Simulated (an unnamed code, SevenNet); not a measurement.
**How the equilibrium volume per atom of 1T (CdI2-type) PtSe2 moves with the method**

No measured value is used here.

```csv
level (code),value (Å³/atom)
SevenNet-l3i5,26.32
LDA (unnamed code),19.24
PBE (unnamed code),(withheld)
RPBE (unnamed code),(withheld)
PBE-D3(BJ) (unnamed code),19.79
r²SCAN (unnamed code),23.26
r²SCAN-D4 (unnamed code),21.59
HSE06-D3(BJ) (unnamed code),(withheld)
PBE0-D4 (unnamed code),19.77
```

Question: Some entries are withheld; supply them.

Answer: 
- PBE (unnamed code), value (Å³/atom): 26.44
- RPBE (unnamed code), value (Å³/atom): 32.85
- HSE06-D3(BJ) (unnamed code), value (Å³/atom): 19.07

Density-functional levels without +SOC have no spin–orbit coupling. SevenNet-l3i5: the cell is close to that of PBE, on whose data the potential was trained, and like PBE it has too wide a layer spacing for lack of dispersion. SevenNet-l3i5: the cell moved over 20 % in volume from its start. LDA: LDA has no dispersion term either, though it tends to give short spacings of layers, chains or molecules. PBE, RPBE, r²SCAN: for a layered or molecular solid the relaxed cell lies over 5 % above the published volume, where the minimum can be shallow. PBE, RPBE, r²SCAN: the cell comes from a level without a dispersion term, which matters for the spacing of layers, chains or molecules. HSE06-D3(BJ), PBE0-D4: exact exchange on metals is sensitive to the k mesh and can open a false gap. HSE06-D3(BJ), PBE0-D4: the run warned that the count of filled bands differs between k points. Cutoffs and k meshes differ between the levels. The unnamed code's density-functional and Hartree–Fock values are scalar-relativistic unless marked +SOC, with PAW data made under PBE.

Machine-learned potentials (SevenNet-l3i5) are trained on DFT data: a solid inside that data is no test of them.
